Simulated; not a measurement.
Relaxing Nb3Co

Level of theory: DFT PBE, scalar-relativistic, plane waves, PAW. Cutoff 420 eV, Γ-centred k mesh, Gaussian smearing, no spin polarisation in the final step.

Nb3Co was placed on the Cu3Au (L1_2) structure type (Pm-3m, No. 221), with Co in place of Au, Nb in place of Cu, at a guessed volume.

```xyz
4
Lattice="3.8330 0.0000 0.0000 0.0000 3.8330 0.0000 0.0000 0.0000 3.8330" Properties=species:S:1:pos:R:3 pbc="T T T"
Nb    0.0000    1.9165    1.9165
Nb    1.9165    0.0000    1.9165
Nb    1.9165    1.9165    0.0000
Co    0.0000    0.0000    0.0000
```

Cell and atoms relax at zero pressure; the relaxation can't lower the symmetry of the start. After a coarse first stage the cell is made exact in the group found at 0.06 Å.

Formation energies are uncorrected and refer to the elements' standard structures at the same level.

Task: Describe the relaxed structure.

Result: It keeps Pm-3m (No. 221). The result has the Cu3Au (L1_2) structure. Conventional cell: a = 4.032 Å. Around Nb lie 4 Co at 2.85 Å and 8 Nb at 2.85 Å; Co has 12 Nb at 2.85 Å.

```xyz
4
Lattice="4.0322 0.0000 0.0000 0.0000 4.0322 0.0000 0.0000 0.0000 4.0322" Properties=species:S:1:pos:R:3 pbc="T T T"
Nb    0.0000    2.0161    2.0161
Nb    2.0161    0.0000    2.0161
Nb    2.0161    2.0161    0.0000
Co    0.0000    0.0000    0.0000
```

Task: What are its volume, energy, density and gap?

Result: The volume per atom is 16.39 Å³. The density is 8.55 g/cm³ and the energy over the elements is 0.20 eV/atom. The gap on the 12×12×12 mesh is 0 eV (a metal).

The final run used a 12×12×12 mesh on its 4-atom cell and 0.10 eV smearing. For metals, differences of a few meV/atom aren't resolved. Symmetry constrained the relaxation, so the result can be a saddle point. The steps took of the order of 60 core-seconds in all.

Cost: 3 runs of about 1 core-minutes in all, on Arm Neoverse V1 (shared hosts).